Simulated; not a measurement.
Voigt–Reuss–Hill bulk modulus of 2H-SiC at several levels of theory

No measured value is used here.

| level (code) | value (GPa) | cell (Å³/atom) |
|---|---|---|
| LDA | 231 | 10.14 |
| PBE | 214 | 10.50 |
| PBEsol | 223 | 10.34 |
| r²SCAN | 228 | 10.34 |
| B3LYP (VWN-RPA form) | 219 | 10.47 |
| HSE06 | 233 | 10.28 |
| PBE0 | 234 | 10.28 |
| Hartree–Fock | 245 | 10.41 |

Each level is taken at its own relaxed cell. Cutoffs and k meshes differ between the levels. The program's density-functional and Hartree–Fock values are scalar-relativistic unless marked +SOC, with PAW data made under PBE.

The program is a quantum-chemistry and plane-wave code.
